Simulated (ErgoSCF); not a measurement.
# UOLYP/cc-pCVDZ run of [S2]−

What is the energy change on altering one bond length of [S2]− at UOLYP/cc-pCVDZ? 

Program for the calculation: ErgoSCF 3.8.

1 further run of the same task is left out (set aside as unsound or not needed).

### Step 1. The system as given

The species is [S2]− (2 atoms), meant as a doublet with charge -1. The coordinates come from a GFN2-xTB relaxation.

Bond lengths: S1–S2 1.977 Å.

### Step 2. A single-point energy at UOLYP/cc-pCVDZ

Input file run.inp:

```
# S2
set_nthreads(1)
molecule_inline
S    1.28227366  -1.08925704  -0.81258223
S   -1.28227366   1.08925704   0.81258223
EOF
scf.output_mulliken_pop = 1
XC.type = "GC2"
charge = -1
scf.max_number_of_iterations = 100
scf.convergence_threshold = 1e-06
tmpdir = "."
basis = "cc-pCVDZ"
spin_polarization = 1
run "OLYP"
```

Started as:

```console
$ ergo run.inp
```

Output:

```text
[...]
INDF Weighted mixed functional:
[...]
INSC Energy   1 =       -423.86252692673
[...]
INDE PURIFICATION CONVERGED after 42 iterations
[...]
ERDE Error in purification: Puri->info.converged() returned false.
ERDE get_dens_from_fock  (GetDensFromFock class) : error while getting density matrix; trying with diagonalization instead.
[...]
INDE PURIFICATION CONVERGED after 40 iterations
[...]
INDE PURIFICATION CONVERGED after 64 iterations
[...]
INDE E(LUMO) - E(HOMO) <=          0.00093053161 =          0.02532105531 eV
[...]
INSC Energy  13 =       -796.44682131229  ( diff     -0.000000001540684 )
[...]
RESC CONVERGED after  13 iterations.
RESC FINAL ENERGY:       -796.44682131229
RESC FINAL <S2> =          0.75127170022
[...]
INSC SCF: dipole_moment_x [atomic units] =      -0.00000000
INSC SCF: dipole_moment_y [atomic units] =       0.00000000
INSC SCF: dipole_moment_z [atomic units] =       0.00000000
[...]
```

The script printed:

```text
Inline main molecule with 2 atoms.
Error in AllocatorManager destructor: not empty.
```

Run time: 25 s. Hardware: 1 thread of Intel Xeon at 2.50GHz (Skylake/Cascade Lake), shared host; peak memory 0.27 GiB.

### Step 3. The distorted shape

Input file job.ego:

```
# S2
set_nthreads(1)
molecule_inline
S  1.32832629 -1.07672815 -0.81001410
S  -1.25514475 1.00636231 0.70106005
EOF
charge = -1
basis = "cc-pCVDZ"
XC.type = "GC2"
scf.max_number_of_iterations = 100
tmpdir = "."
scf.output_mulliken_pop = 1
scf.convergence_threshold = 1e-06
spin_polarization = 1
run "OLYP"
```

Started as:

```console
$ ergo job.ego
```

Output:

```text
[...]
INDF Weighted mixed functional:
[...]
INSC Energy   1 =       -423.95644017860
[...]
INDE PURIFICATION CONVERGED after 41 iterations
[...]
ERDE Error in purification: Puri->info.converged() returned false.
ERDE get_dens_from_fock  (GetDensFromFock class) : error while getting density matrix; trying with diagonalization instead.
[...]
INDE PURIFICATION CONVERGED after 40 iterations
[...]
INDE PURIFICATION CONVERGED after 64 iterations
[...]
INDE E(LUMO) - E(HOMO) <=          0.00100813556 =          0.02743276631 eV
[...]
INSC Energy  19 =       -796.44284764864  ( diff     -0.000000000139153 )
[...]
RESC CONVERGED after  19 iterations.
RESC FINAL ENERGY:       -796.44284764864
RESC FINAL <S2> =          0.75126959346
[...]
INSC SCF: dipole_moment_x [atomic units] =      -0.03659077
INSC SCF: dipole_moment_y [atomic units] =       0.03518292
INSC SCF: dipole_moment_z [atomic units] =       0.05447702
[...]
```

The script printed:

```text
Inline main molecule with 2 atoms.
Error in AllocatorManager destructor: not empty.
```

It took 36 s on 1 thread of Intel Xeon at 2.50GHz (Skylake/Cascade Lake), shared host; peak memory 0.27 GiB.

### Step 4. What came out

Level: UOLYP/cc-pCVDZ.

| quantity | value |
| --- | --- |
| first shape: total energy | -796.44682 Eh |
| first shape: ⟨S²⟩ | 0.751 |
| distorted shape: total energy | -796.44285 Eh |
| distorted shape: ⟨S²⟩ | 0.751 |
| energy change with the S1–S2 bond shortened from 1.977 to 1.930 Å | 0.108 eV |

In words: With the S1–S2 bond shortened from 1.977 to 1.930 Å the energy rises by 0.11 eV (2.5 kcal/mol). The first shape isn't relaxed at this level, so the change isn't measured from a minimum.
